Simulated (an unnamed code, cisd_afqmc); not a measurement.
Species: CHF$_{3}$, charge 0, singlet. CHF3 (fluoroform, SMILES FC(F)F).
B3LYP-D3(BJ)/def2-TZVP minimum from the unnamed code:
```
C
F 1 1.3402
F 1 1.3402 2 108.50
F 1 1.3402 2 108.50 3 117.69
H 1 1.0903 2 110.43 4 121.16
```

Total energies in cc-pVQZ, 26 correlated electrons, 4 frozen orbitals. Radicals and triplets start from unrestricted determinants; spin-orbit coupling is neglected. Correlated methods leave the cores frozen. No relativity. AFQMC/CISD: phaseless, guided by CISD from CCSD amplitudes; bars are statistical, one sigma. Outlying blocks are dropped, and bars are widened where a walk drifts. Over all cases where full CI ran beside it in this data, AFQMC minus full CI had a median of +0.1 mEh and passed +0.4 mEh in a tenth of the cases.

```csv
method,program,energy (Eh),minus AFQMC/CISD (mEh)
HF,unnamed code,-336.93258,1029.4 ± 0.4
MP2,unnamed code,-337.92806,33.9 ± 0.4
CCSD,unnamed code,-337.92671,35.2 ± 0.4
CCSD(T),unnamed code,-337.95980,2.1 ± 0.4
AFQMC/CISD,cisd_afqmc,-337.9619 ± 0.0004,0.0
```
